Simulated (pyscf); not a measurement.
Single points on ωB97X-D3(BJ)/def2-SVP structures (PySCF, gas phase).

### Question
HO–SiH₂–NH–InH₂ (SMILES O[SiH2][NH][InH2]) + H₂ (SMILES [H][H]) → H₂N–SiH₂–OH (SMILES N[SiH2]O) + InH₃ (SMILES [InH3])
Surface: singlet. Broken: In–N, H–H. Formed: H–N, H–In. Give ΔE‡ and ΔE from ωB97M-D3(BJ)/def2-TZVP, relative to the separated reactants.

### Answer
ΔE‡ = 0.98 eV, ΔE = +0.06 eV. Zero-point energy shifts the barrier by +0.09 eV. It is a four-centre exchange, with an imaginary mode of 1467i cm⁻¹. On the reactant side the descent ends in a weak adduct with H₂, in which the In–O contact inside HO–SiH₂–NH–InH₂ remains, 0.07 eV under the separated species and 1.09 eV under the saddle at ωB97X-D3(BJ)/def2-TZVP. On the product side the descent ends in an adduct with a In–N contact, 0.95 eV under the separated species and 1.64 eV under the saddle at ωB97X-D3(BJ)/def2-TZVP. What is counted as broken (In–N) persists as a longer contact in the product adduct; parting that adduct is a step of its own. At the saddle there is also a short H–In contact that neither side keeps. HO–SiH₂–NH–InH₂ is itself closed into a four-membered ring by a dative In–O contact, which also brings In near Si without a bond between them. One saddle was located; it need not be the lowest between these sides. Elements past Kr carry the def2 core potentials, without spin-orbit coupling.
